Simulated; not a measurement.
in.yaml

```yaml
crystal:
  periodic: [false, false, false]
  atoms:
    - {symbol: Ta, position_ang: [0.000000, 0.000000, 1.477728]}
    - {symbol: N, position_ang: [0.000000, 0.000000, -0.230873]}
    - {symbol: H, position_ang: [0.000000, 0.000000, -1.246855]}
basis:
  gaussian: {orbitals: def2-TZVPP}
total_charge: 1
magnetization: {spin_polarized: false, initial_magnetization: 2}
correlation: {method: ccsdt_q, electrons: outside_noble_gas}
```

```sh
$ dft run in.yaml --threads 2 --pin off --events-out ev --progress --plain --max-ram 24576MiB --backend cuda --devices 0, --max-vram 18GiB
```

Problem. Roughly how long does this take on 2 threads of AMD EPYC 7R13 with a shared H100 80 GB, shared host, and how much host memory?

Solution. 32 s wall and 0.97 GiB.

```
1242 factors; integrals over basis functions are off by at most 5.7e-5 eV
mean field evaluation 1: about -3008.4067 eV, gradient 8.6e1 eV
mean field evaluation 2: about -3008.4072 eV, gradient 8.6e1 eV
mean field evaluation 4: about -3021.9160 eV, gradient 3.0e1 eV
mean field evaluation 8: about -3024.4508 eV, gradient 6.6e-1 eV
mean field evaluation 16: about -3020.8851 eV, gradient 9.2e-1 eV
mean field evaluation 32: about -3021.6763 eV, gradient 2.0e-2 eV
mean field evaluation 64: about -3021.7519 eV, gradient 1.5e0 eV
mean field evaluation 96: about -3018.9670 eV, gradient 3.5e0 eV
mean field evaluation 128: about -3021.6761 eV, gradient 4.0e-2 eV
mean field evaluation 160: about -3019.3913 eV, gradient 2.6e0 eV
...
cycle  12  -9.01728690 eV  change    5.3e-4 eV  update   1.7e-4
cycle  13  -9.01746980 eV  change   -1.8e-4 eV  update   9.0e-5
cycle  14  -9.01754569 eV  change   -7.6e-5 eV  update   5.2e-5
cycle  15  -9.01756138 eV  change   -1.6e-5 eV  update   2.8e-5
cycle  16  -9.01755570 eV  change    5.7e-6 eV  update   1.9e-5
cycle  17  -9.01756016 eV  change   -4.5e-6 eV  update   1.0e-5
cycle  18  -9.01756032 eV  change   -1.6e-7 eV  update   5.8e-6
cycle  19  -9.01755066 eV  change    9.7e-6 eV  update   3.8e-6
cycle  20  -9.01755165 eV  change   -9.9e-7 eV  update   1.9e-6
cycle  21  -9.01755279 eV  change   -1.1e-6 eV  update   1.2e-6
perturbative correction -0.02062574 eV, -0.0007579821 hartree
Total energy: -3033.49035366 eV, -111.4787143234 hartree
```
